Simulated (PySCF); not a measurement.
Bonds broken one at a time in the series ethynyl-X. Isolated molecules, 0 K electronic values unless said otherwise. One relaxed conformer stands for each flexible species; it need not be the lowest. Strings in code marks are SMILES.

Level of theory: PBE-D3(BJ)/def2-TZVP in PySCF. 

```json
[
 {"species": "whole molecule (`C#CC`)", "dipole moment (D)": "0.86"},
 {"species": "radical fragment (`C[CH]C`)", "dipole moment (D)": "0.20"},
 {"species": "radical fragment (`C#C[CH]C`)", "dipole moment (D)": "(withheld)"},
 {"species": "whole molecule (`C#CN(C)C`)", "dipole moment (D)": "1.79"},
 {"species": "radical fragment (`C[N]C`)", "dipole moment (D)": "1.71"},
 {"species": "radical fragment (`C#C[N]C`)", "dipole moment (D)": "1.41"},
 {"species": "whole molecule (`C#CC(C)=O`)", "dipole moment (D)": "(withheld)"},
 {"species": "radical fragment (`C#C[C]=O`)", "dipole moment (D)": "1.47"},
 {"species": "whole molecule (`C(O)(C#C)=O`)", "dipole moment (D)": "–"},
 {"species": "radical fragment (`O=[C]O` (O–C–O–H torsion 0°))", "dipole moment (D)": "–"},
 {"species": "radical fragment (`[SiH3]`)", "dipole moment (D)": "0.03"},
 {"species": "radical fragment (`C[S]`)", "dipole moment (D)": "1.75"}
]
```

Task: Some entries are withheld; supply them.

Result: 
- radical fragment (`C#C[CH]C`), dipole moment (D): 0.69
- whole molecule (`C#CC(C)=O`), dipole moment (D): 2.96
